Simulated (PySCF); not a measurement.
C3H5O (SMILES [CH2-]C(C)=O), charge -1, singlet, at a GFN2-xTB geometry. Base run: CAMB3LYP/def2-SVP (PySCF).

PySCF was given this input:
```python
from pyscf import gto, scf, dft

mol = gto.M(
    atom='''
O    -0.67653394    0.12080852    1.21849510
C    -0.06126888    0.12894007    0.10847307
C     0.32612189    1.21183915   -0.61146032
C     0.29018244   -1.25671085   -0.49963221
H     0.90307626   -1.82217287    0.20553908
H     0.12514782    2.21732524   -0.26908379
H     0.85011731    1.12295012   -1.55489426
H     0.83013761   -1.16372880   -1.44247163
H    -0.62642017   -1.82525203   -0.67133345
''',
    basis='def2-svp',
    charge=-1,
    verbose=3,
)

mf = dft.RKS(mol)
mf.xc = 'camb3lyp'
mf.kernel()
```

Each row names what was changed in the base input (with any setting that the change needs).

| change | ΔE vs base (kcal/mol) | <S^2> | SCF cycles |
|---|---|---|---|
| base | 0.000 | 0.000 | 10 |
| charge = 0; multiplicity = 2 | 30.33 | 0.783 | 14 |
| charge = 0; multiplicity = 4; reference = restricted open-shell | 150.0 | 3.750 | 11 |
| charge = 0; multiplicity = 4 | ___ | ___ | 14 |
| charge = 1; multiplicity = 1 | 271.1 | 0.000 | 12 |
| charge = -1; multiplicity = 5 | 234.5 | 6.010 | 16 |
| charge = -1; multiplicity = 3 | 98.4 | 2.008 | 17 |
| charge = -2; multiplicity = 2 | 221.9 | 0.753 | 29 |
| reference = unrestricted | 0.000 | 0.000 | 11 |

**Question.** What belongs in the gaps?

**Answer.** 
- charge = 0; multiplicity = 4, ΔE vs base (kcal/mol): 147.2
- charge = 0; multiplicity = 4, <S^2>: 3.759

Open shells are given as the SCF converged; they aren't shown to be the lowest states, and a large step between rows can be another state.

All states are at the same geometry, so the differences are vertical. Another spin state of an ion may lie lower. Anions depend strongly on diffuse functions, and one that lies above the neutral species isn't bound at this level. A row whose <S^2> is well above S(S+1) is a mixture of spin states.
